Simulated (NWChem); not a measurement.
Lowest excitation of acetic acid (C$_{2}$H$_{4}$O$_{2}$)

```xyz
8

C      1.3480     0.3505     0.0000
C     -0.0703    -0.1359     0.0000
O     -0.9451     0.8829     0.0000
O     -0.4204    -1.2855     0.0000
H      2.0306    -0.5058     0.0000
H      1.5274     0.9785    -0.8848
H      1.5274     0.9785     0.8848
H     -1.8277     0.4815     0.0000
```
Charge 0, spin multiplicity 1.

Program: NWChem. All single points use one geometry, from PBE0/def2-SVP, a minimum by its harmonic frequencies. It is one conformer; others weren't searched.

Basis set: def2-SVP.

```json
[
 {"method": "CIS", "lowest vertical singlet excitation energy (eV)": "6.89", "relative cost": "1", "difference from EOM-CCSD": "+0.75"},
 {"method": "TD-PBE", "lowest vertical singlet excitation energy (eV)": "5.75", "relative cost": "under 3", "difference from EOM-CCSD": "-0.40"},
 {"method": "EOM-CCSD", "lowest vertical singlet excitation energy (eV)": "6.14", "relative cost": "3", "difference from EOM-CCSD": "0.00"},
 {"method": "TD-B3LYP", "lowest vertical singlet excitation energy (eV)": "5.90", "relative cost": "3", "difference from EOM-CCSD": "-0.24"},
 {"method": "TD-CAM-B3LYP", "lowest vertical singlet excitation energy (eV)": "5.98", "relative cost": "8", "difference from EOM-CCSD": "-0.17"}
]
```

The values span 1.14 eV, from TD-PBE (lowest) to CIS (highest). The cost column gives rough processor time relative to CIS; each entry includes its own SCF.

The correlated methods keep 4 core orbitals frozen. B3LYP has NWChem's definition, with VWN1-RPA local correlation. GW and range-separated runs recompute their integrals, the others keep them in memory, which bears on the times. Differences from the coupled-cluster row are differences between methods, not errors against experiment.
